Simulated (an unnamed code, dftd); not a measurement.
Reaction: C2H2F (SMILES C=[C]F, doublet) → C2H2F (SMILES [H]/[C]=C\F, doublet)
Each species at its own B3LYP-D3(BJ)/def2-TZVP minimum (unnamed code).

Quantity: isomerisation energy (enthalpy at 298 K, B3LYP-D3(BJ) rigid-rotor harmonic-oscillator terms), in kJ/mol. Radicals and triplets start from unrestricted determinants; spin-orbit coupling is neglected. Correlated methods leave the cores frozen. Rows without X2C or -DK are non-relativistic. CBS(X,Y): correlation extrapolated as X^-3, Hartree-Fock from the larger set (Q,5: extrapolated as (X+1)exp(-9√X)). A bracket is a step between two methods taken in the basis named. The functionals are non-relativistic, so their misses hold any scalar relativity. Double hybrids freeze cores in their MP2 part. 'core' is core correlation in cc-pwCVTZ, 'X2C' scalar relativity in cc-pVTZ-DK, both at CCSD(T). The UHF reference of C2H2F (C=[C]F, doublet) is spin-contaminated (<S^2> up to 0.18 over the pure value in the sets run). The UHF reference of C2H2F ([H]/[C]=C\F, doublet) is spin-contaminated (<S^2> up to 0.18 over the pure value in the sets run).

```csv
level,program,isomerisation energy (kJ/mol),difference against the last row
HF/cc-pV5Z,unnamed code,9.8,-1.8
PBE-D3(BJ)/def2-TZVPD,unnamed code + dftd3,16.5,4.9
PBE-D4/def2-TZVPD,unnamed code + dftd4,16.5,4.9
r2SCAN-D3(BJ)/def2-TZVPD,unnamed code + dftd3,14.5,2.9
r2SCAN/def2-TZVPD,unnamed code,14.5,2.9
CAM-B3LYP/def2-TZVPD,unnamed code,12.8,1.2
B2GP-PLYP/def2-TZVPD,unnamed code,12.1,0.5
MP2/cc-pV5Z,unnamed code,12.2,0.6
CCSD/cc-pV5Z,unnamed code,10.5,-1.1
CCSD(T)/cc-pVDZ,unnamed code,15.0,3.4
CCSD(T)/cc-pVQZ,unnamed code,12.0,0.4
CCSDT(Q)/cc-pVDZ,unnamed code,15.2,3.6
"CCSD(T)/CBS(cc-pVQZ,cc-pV5Z) + [CCSDT(Q) - CCSD(T)]/cc-pVDZ + core + X2C",unnamed code,11.6,0.0
```
